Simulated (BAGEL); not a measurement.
# C2H8N2 (1,1-dimethylhydrazine), step by step

Aim: the energy (HF/6-31G*), then a single-point energy (NEVPT2(2,2)/6-31G*), then a single-point energy (CASPT2(2,2)/6-31G*) of C2H8N2 (1,1-dimethylhydrazine). 

The results are computed with BAGEL 1.2.2.

2 further runs of the same task are left out: 2 set aside as unsound or not needed.

**1. The molecule**

C2H8N2 has 12 atoms, charge 0, and is taken as a singlet. SMILES: `CN(C)N`. The C1–N2 distance was set to 2.312 Å, away from the relaxed value. At this shape a bond of the SMILES string is far longer than usual.

Bond lengths: N2–C3 1.445 Å, N2–N4 1.451 Å, C1–H5 1.093 Å, C1–H6 1.103 Å, C1–H7 1.091 Å, C3–H8 1.091 Å, C3–H9 1.093 Å, C3–H10 1.102 Å, N4–H11 1.018 Å, N4–H12 1.018 Å. Some angles: C3–N2–N4 106.9°, N2–C3–H8 108.9°, N2–C3–H9 109.8°, N2–C3–H10 112.4°, N2–N4–H11 105.1°, N2–N4–H12 105.1°, H8–C3–H9 107.9°, H8–C3–H10 109.3°, H9–C3–H10 108.4°, H11–N4–H12 104.1°. A long bond or contact: C1–N2 2.312 Å.

**2. A single-point energy at HF/6-31G(d) (density fitting with svp-jkfit, spherical functions) (run 1)**

File input.json:

```json
{ "bagel": [

{
  "title": "molecule",
  "basis": "6-31gs.json",
  "df_basis": "svp-jkfit",
  "geometry": [
    { "atom": "C", "xyz": [    -1.95050539,     3.27600086,    -1.36955633 ] },
    { "atom": "N", "xyz": [     0.48072743,    -0.28931707,    -0.69284919 ] },
    { "atom": "C", "xyz": [     1.78843680,    -0.10986868,     1.69710634 ] },
    { "atom": "N", "xyz": [    -1.24999714,    -2.40775675,    -0.49644995 ] },
    { "atom": "H", "xyz": [    -2.91231929,     3.13268403,    -3.19272630 ] },
    { "atom": "H", "xyz": [    -3.38824682,     3.54874504,     0.11340624 ] },
    { "atom": "H", "xyz": [    -0.71590951,     4.92627979,    -1.43322121 ] },
    { "atom": "H", "xyz": [     3.04351731,     1.52555700,     1.65243322 ] },
    { "atom": "H", "xyz": [     2.95014594,    -1.79365245,     1.98802968 ] },
    { "atom": "H", "xyz": [     0.47810071,     0.07163952,     3.30660498 ] },
    { "atom": "H", "xyz": [    -2.04400337,    -2.57080232,    -2.24015694 ] },
    { "atom": "H", "xyz": [    -0.12683842,    -3.96145177,    -0.34767181 ] }
  ]
},

{ "title": "hf" },

{ "title": "print", "file": "orbitals.molden", "orbitals": true }

]}
```

The basis set 6-31G* is read from a file made from the Basis Set Exchange's data (not shown).

The run is started by

```
$ BAGEL_NUM_THREADS=1 BAGEL input.json > input.out
```

The log of the run:

```text
* using 1 threads per process

  ===============================================================
  ===============================================================

  *** Geometry ***

  { "atom" : "C", "xyz" : [     -1.950505,      3.276001,     -1.369556 ] },
  { "atom" : "N", "xyz" : [      0.480727,     -0.289317,     -0.692849 ] },
  { "atom" : "C", "xyz" : [      1.788437,     -0.109869,      1.697106 ] },
  { "atom" : "N", "xyz" : [     -1.249997,     -2.407757,     -0.496450 ] },
  { "atom" : "H", "xyz" : [     -2.912319,      3.132684,     -3.192726 ] },
  { "atom" : "H", "xyz" : [     -3.388247,      3.548745,      0.113406 ] },
  { "atom" : "H", "xyz" : [     -0.715910,      4.926280,     -1.433221 ] },
  { "atom" : "H", "xyz" : [      3.043517,      1.525557,      1.652433 ] },
  { "atom" : "H", "xyz" : [      2.950146,     -1.793652,      1.988030 ] },
  { "atom" : "H", "xyz" : [      0.478101,      0.071640,      3.306605 ] },
  { "atom" : "H", "xyz" : [     -2.044003,     -2.570802,     -2.240157 ] },
  { "atom" : "H", "xyz" : [     -0.126838,     -3.961452,     -0.347672 ] },

  Number of auxiliary basis functions:      448

  Since a DF basis is specified, we compute 2- and 3-index integrals:
    o Being stored without compression. Storage requirement is 0.019 GB

  Number of basis functions:       72
  Number of electrons      :       34

    * METHOD: MOLECULE                             0.17

  *** RHF ***

  === Nuclear Repulsion ===
   125.0524633630

      * DIIS with orbital gradients will be used.

  === RHF iteration (6-31gs.json) ===
      0       -188.91872517          0.01908936           0.04
      1       -189.03753860          0.01024875           0.04
      2       -189.07631667          0.00331221           0.04
      3       -189.08069788          0.00121073           0.04
      4       -189.08147244          0.00032925           0.04
      5       -189.08160619          0.00015917           0.04
      6       -189.08164739          0.00008641           0.04
      7       -189.08166780          0.00003386           0.04
      8       -189.08167088          0.00001685           0.04
      9       -189.08167142          0.00000873           0.04
     10       -189.08167159          0.00000479           0.04
     11       -189.08167161          0.00000149           0.04
     12       -189.08167162          0.00000068           0.04
     13       -189.08167162          0.00000024           0.04
     14       -189.08167162          0.00000007           0.04
     15       -189.08167162          0.00000003           0.04
     16       -189.08167162          0.00000002           0.04
     17       -189.08167162          0.00000001           0.04
    * SCF iteration converged.

    * Permanent dipole moment:
           (    0.026678,    -0.112798,     0.104055) a.u.

    * METHOD: HF                                   0.79

    * METHOD: PRINT                                0.01

  ===============================================================
```

Wall time 1.1 s (1 thread of Arm Neoverse V2, shared host); peak memory 0.15 GiB.

**3. The energy at NEVPT2(2,2)/6-31G(d) (density fitting with svp-jkfit, spherical functions) (run 2)**

File calc.json:

```json
{ "bagel" : [

{
  "title" : "molecule",
  "basis" : "6-31gs.json",
  "df_basis" : "svp-jkfit",
  "angstrom" : false,
  "geometry" : [
    { "atom" : "C", "xyz" : [    -1.95050539,     3.27600086,    -1.36955633 ] },
    { "atom" : "N", "xyz" : [     0.48072743,    -0.28931707,    -0.69284919 ] },
    { "atom" : "C", "xyz" : [     1.78843680,    -0.10986868,     1.69710634 ] },
    { "atom" : "N", "xyz" : [    -1.24999714,    -2.40775675,    -0.49644995 ] },
    { "atom" : "H", "xyz" : [    -2.91231929,     3.13268403,    -3.19272630 ] },
    { "atom" : "H", "xyz" : [    -3.38824682,     3.54874504,     0.11340624 ] },
    { "atom" : "H", "xyz" : [    -0.71590951,     4.92627979,    -1.43322121 ] },
    { "atom" : "H", "xyz" : [     3.04351731,     1.52555700,     1.65243322 ] },
    { "atom" : "H", "xyz" : [     2.95014594,    -1.79365245,     1.98802968 ] },
    { "atom" : "H", "xyz" : [     0.47810071,     0.07163952,     3.30660498 ] },
    { "atom" : "H", "xyz" : [    -2.04400337,    -2.57080232,    -2.24015694 ] },
    { "atom" : "H", "xyz" : [    -0.12683842,    -3.96145177,    -0.34767181 ] }
  ]
},

{
  "title" : "hf"
},

{
  "title" : "casscf",
  "nstate" : 1,
  "nact" : 2,
  "nclosed" : 16,
  "active" : [16, 18],
  "maxiter" : 200,
  "natocc" : true
},

{
  "title" : "nevpt2",
  "nstate" : 1,
  "nact" : 2,
  "nclosed" : 16,
  "active" : [16, 18],
  "maxiter" : 200,
  "natocc" : true,
  "ncore" : 4
},

{
  "title" : "print",
  "file" : "orbitals.molden",
  "orbitals" : true
}

]}
```

The basis set 6-31G* is read from a file made from the Basis Set Exchange's data (not shown).

The run is started by

```
$ BAGEL_NUM_THREADS=1 BAGEL calc.json > calc.out
```

The log of the run:

```text
* using 1 threads per process

  ===============================================================
  ===============================================================

  *** Geometry ***

  { "atom" : "C", "xyz" : [     -1.950505,      3.276001,     -1.369556 ] },
  { "atom" : "N", "xyz" : [      0.480727,     -0.289317,     -0.692849 ] },
  { "atom" : "C", "xyz" : [      1.788437,     -0.109869,      1.697106 ] },
[... 8 lines of this table left out ...]
  { "atom" : "H", "xyz" : [     -0.126838,     -3.961452,     -0.347672 ] },

  Number of auxiliary basis functions:      448

  Since a DF basis is specified, we compute 2- and 3-index integrals:
    o Being stored without compression. Storage requirement is 0.019 GB

[... 18 lines left out ...]
    * SCF iteration converged.
[... 1 line left out ...]
    * Permanent dipole moment:
[... 27 lines left out ...]
    * Second-order optimization converged. *
[... 1 line left out ...]
     guess   0:   closed 1.                   open ..

  === FCI iteration ===

      0  0      -189.07435666     9.23e-02      0.00
      1  0      -189.15147496     7.28e-03      0.00
      2  0 *    -189.15196698     3.16e-16      0.00

     * ci vector, state   0, <S^2> = 0.0000
       2.     0.9216830948
       .2    -0.3879436463

    * METHOD: CASSCF                               3.46

    * freezing 4 orbitals

  === DF-NEVPT2 calculation ===

    * 3-index integral transformation done
    * assembly done

      NEVPT2 correlation energy:   -0.5511623615      0.13

          (+0)     -0.4472676088
          (+0)'    -0.0274042003
          (+1)     -0.0192396132
          (+1)'    -0.0000000000
          (+2)     -0.0006317900
          (-1)     -0.0550472565
          (-1)'     0.0000000000
          (-2)     -0.0015718927

      NEVPT2 total energy:       -189.7031293394

    * METHOD: NEVPT2                               0.21

    * METHOD: PRINT                                0.01

  ===============================================================
```

Wall time 4.8 s (1 thread of Arm Neoverse V2, shared host); peak memory 0.15 GiB.

**4. The energy at CASPT2(2,2)/6-31G(d) (density fitting with svp-jkfit, spherical functions) (run 3)**

input.json, as its differences from that of step 2:

```diff
@@ -22,5 +22,32 @@
 
-{ "title": "hf" },
+{
+  "title": "hf"
+},
 
-{ "title": "print", "file": "orbitals.molden", "orbitals": true }
+{
+  "title": "casscf",
+  "nstate": 1,
+  "nact": 2,
+  "nclosed": 16,
+  "active": [16, 18],
+  "maxiter": 200,
+  "natocc": true
+},
+
+{
+  "title": "print",
+  "file": "orbitals.molden",
+  "orbitals": true
+},
+
+{
+  "title": "smith",
+  "method": "caspt2",
+  "ms": true,
+  "xms": true,
+  "sssr": true,
+  "shift": 0.2,
+  "shift_imag": true,
+  "ncore": 4
+}
```

The basis set 6-31G* is read from a file made from the Basis Set Exchange's data (not shown).

The run is started by

```
$ BAGEL_NUM_THREADS=1 BAGEL input.json > input.out
```

The log of the run:

```text
* using 1 threads per process

  ===============================================================
  ===============================================================

  *** Geometry ***

  { "atom" : "C", "xyz" : [     -1.950505,      3.276001,     -1.369556 ] },
  { "atom" : "N", "xyz" : [      0.480727,     -0.289317,     -0.692849 ] },
  { "atom" : "C", "xyz" : [      1.788437,     -0.109869,      1.697106 ] },
[... 8 lines of this table left out ...]
  { "atom" : "H", "xyz" : [     -0.126838,     -3.961452,     -0.347672 ] },

  Number of auxiliary basis functions:      448

  Since a DF basis is specified, we compute 2- and 3-index integrals:
    o Being stored without compression. Storage requirement is 0.019 GB

[... 18 lines left out ...]
    * SCF iteration converged.
[... 1 line left out ...]
    * Permanent dipole moment:
[... 27 lines left out ...]
    * Second-order optimization converged. *
[... 9 lines left out ...]
     * ci vector, state   0, <S^2> = 0.0000
[... 16 lines left out ...]
    * Zeroth order energy : state  0       -0.4656839782
[... 4 lines left out ...]
       #      aibj      arbs      arbi      airj      risj      airs      arst      rist         Etot      error   time
[... 2 lines left out ...]
       0  -0.44577  -0.00195  -0.05815  -0.02065  -0.00092  -0.02698  -0.00000  -0.00000   -0.5544296  0.0011007   0.07
       1  -0.44586  -0.00196  -0.05827  -0.02073  -0.00094  -0.02721  -0.00000  -0.00000   -0.5549801  0.0001216   0.06
       2  -0.44586  -0.00197  -0.05827  -0.02073  -0.00094  -0.02722  -0.00000  -0.00000   -0.5549880  0.0000208   0.06
       3  -0.44586  -0.00197  -0.05827  -0.02073  -0.00094  -0.02722  -0.00000  -0.00000   -0.5549882  0.0000040   0.06
       4  -0.44586  -0.00197  -0.05827  -0.02073  -0.00094  -0.02722   0.00000  -0.00000   -0.5549882  0.0000006   0.06

      ------------------------------------------------------------------------------------------------------------------

    * CASPT2 energy : state  0     -189.7097577289
        w/o shift correction       -189.7069551662
        reference weight              0.8448952076

    * METHOD: SMITH                                0.46

  ===============================================================
```

Run time: 5.1 s. Hardware: 1 thread of Arm Neoverse V2, shared host; peak memory 0.16 GiB.

**5. Results**

```
                               quantity          value
         run 1, HF/6-31G*: total energy  -189.08167 Eh
        run 1, HF/6-31G*: dipole moment         0.40 D
          run 1, HF/6-31G*: HOMO energy       -7.97 eV
          run 1, HF/6-31G*: LUMO energy        2.54 eV
        run 1, HF/6-31G*: HOMO–LUMO gap       10.51 eV
run 2, NEVPT2(2,2)/6-31G*: total energy  -189.70313 Eh
run 3, CASPT2(2,2)/6-31G*: total energy  -189.70976 Eh
```
